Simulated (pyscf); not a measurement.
GeH₃• + silane (SiH₄) → H₃Si–GeH₃ + H atom (H•) (substitution at Si; doublet surface; H–Si broken, Ge–Si formed). Single points on ωB97X-D3(BJ)/def2-SVP structures (PySCF, gas phase). Correlated levels are frozen-core, on RHF or UHF. ΔMP2 is the change of the MP2 total energy from the triple- to the quadruple-zeta basis. Energies in kcal/mol from the separated reactants.

```csv
level,barrier,reaction energy
r²SCAN/def2-TZVP,17.6,+20.4
B3LYP-D3(BJ)/def2-TZVP,21.7,+22.0
PBE0-D3(BJ)/def2-TZVP,[?],+17.3
ωB97M-D3(BJ)/def2-TZVP,25.7,+21.7
HF/def2-TZVP,38.3,+22.1
CCSD/def2-TZVPP,28.1,+21.7
CCSD(T)/def2-TZVPP + ΔMP2(QZVPP),[?],[?]
```

Q: What belongs in the gaps?

A: 
- PBE0-D3(BJ)/def2-TZVP, barrier: 18.0
- CCSD(T)/def2-TZVPP + ΔMP2(QZVPP), barrier: 24.6
- CCSD(T)/def2-TZVPP + ΔMP2(QZVPP), reaction energy: +19.7

At r²SCAN, B3LYP-D3(BJ) this geometry lies under the product side: in single points on another level's saddle the reverse barrier vanishes, and the forward threshold there is about the reaction energy. One saddle was located; it need not be the lowest between these sides. The angle at the attacked Si is 180°. The CCSD(T) − MP2 part came from the unnamed code, without density fitting, on the same reference. The frozen core leaves the outer d or s,p core shells of the metals and heavy elements correlated in the MP2 and CC values, and def2-TZVPP describes them poorly, which can shift differences by a few kcal/mol. Elements up to Kr have no core potential and no relativistic terms here.
